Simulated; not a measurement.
Input file:

```yaml
crystal:
  periodic: [false, false, false]
  atoms:
    - {symbol: F, position_ang: [0.000000, -1.270593, 1.599859]}
    - {symbol: Ge, position_ang: [0.000000, 0.428948, 1.113286]}
    - {symbol: Ge, position_ang: [0.000000, -0.116879, -1.506780]}
    - {symbol: H, position_ang: [0.000000, 1.458985, -1.797121]}
basis:
  gaussian: {orbitals: cc-pVDZ}
total_charge: 1
magnetization: {spin_polarized: false, initial_magnetization: 1}
correlation: {method: fic_mrcisd_q, electrons: outside_noble_gas, active_space: {window: {electrons: 9, orbitals: 9}}}
```

```sh
$ dft run in.yaml --threads 1 --pin off --events-out ev --progress --plain --max-ram 2393MiB
```

Log:

```
832 factors; integrals over basis functions are off by at most 1.1e-3 eV
mean field evaluation 1: about -115653.0896 eV, gradient 5.8e1 eV
mean field evaluation 2: about -115653.0950 eV, gradient 5.8e1 eV
mean field evaluation 4: about -115659.3749 eV, gradient 5.4e0 eV
mean field evaluation 8: about -115659.5011 eV, gradient 1.2e-1 eV
mean field evaluation 16: about -115658.4870 eV, gradient 3.8e-2 eV
mean field evaluation 32: about -115657.5463 eV, gradient 7.8e0 eV
mean field evaluation 64: about -115659.3678 eV, gradient 5.4e0 eV
mean field -115659.50125976 eV, -4250.4082744705 hartree, gradient 2.5e-6 eV, S^2 0.750000; 9 other end points of the search recorded, 0 dependent functions left out
reference -115659.50125976 eV, -4250.4082744705 hartree; 37, 36 occupied and 36, 37 virtual orbitals, 832 factors
state -115663.30638903 eV, -4250.5481103921 hartree
contracted CI cycle   1: correlation 0.00000000 eV, 0.0000000000 hartree, residual 2.42e1 eV
contracted CI cycle   2: correlation -5.16724508 eV, -0.1898927540 hartree, residual 3.89e0 eV
contracted CI cycle   3: correlation -5.38153327 eV, -0.1977676998 hartree, residual 1.40e0 eV
...
state -115663.30638903 eV, -4250.5481103921 hartree; corrected -115669.30772259 eV, -4250.7686553323 hartree
state -115662.74736303 eV, -4250.5275665655 hartree
...
state -115662.74736303 eV, -4250.5275665655 hartree; corrected -115669.27306944 eV, -4250.7673818528 hartree
state -115663.30638903 eV, -4250.5481103921 hartree; corrected -115669.30772259 eV, -4250.7686553323 hartree
state -115661.98064063 eV, -4250.4993900369 hartree
...
contracted CI cycle   2: correlation -6.28188894 eV, -0.2308551607 hartree, residual 4.93e0 eV
contracted CI cycle   3: correlation -6.58740836 eV, -0.2420827920 hartree, residual 1.71e0 eV
contracted CI cycle   4: correlation -6.62541626 eV, -0.2434795566 hartree, residual 6.39e-1 eV
contracted CI cycle   5: correlation -6.63127870 eV, -0.2436949974 hartree, residual 2.70e-1 eV
contracted CI cycle   6: correlation -6.63227271 eV, -0.2437315265 hartree, residual 1.09e-1 eV
contracted CI cycle   7: correlation -6.63243479 eV, -0.2437374827 hartree, residual 4.72e-2 eV
contracted CI cycle   8: correlation -6.63246353 eV, -0.2437385390 hartree, residual 1.95e-2 eV
contracted CI cycle   9: correlation -6.63246866 eV, -0.2437387276 hartree, residual 9.07e-3 eV
contracted CI cycle  10: correlation -6.63246976 eV, -0.2437387682 hartree, residual 4.02e-3 eV
contracted CI cycle  11: correlation -6.63246998 eV, -0.2437387762 hartree, residual 1.71e-3 eV
state -115661.98064063 eV, -4250.4993900369 hartree; corrected -115669.24772043 eV, -4250.7664502939 hartree
state -115663.30638903 eV, -4250.5481103921 hartree; corrected -115669.30772259 eV, -4250.7686553323 hartree
2 active orbitals were swapped for others, from the solution at -115662.74697200 eV, -4250.5275521953 hartree to that at -115663.30637533 eV, -4250.5481098885 hartree; typed "places" are swapped only where nearly empty or full, and so, without "given_window_search", are "orbital_numbers", "shells" and a window whose orbitals a file names under [Active]
the orbitals are reached from a further start. From the first start the search ends at -115661.98051346 eV, -4250.4993853636 hartree
Total energy: -115669.30772259 eV, -4250.7686553323 hartree
```

Ran on 1 thread of Arm Neoverse V2, shared host: 54 s wall, 0.38 GiB peak host memory.
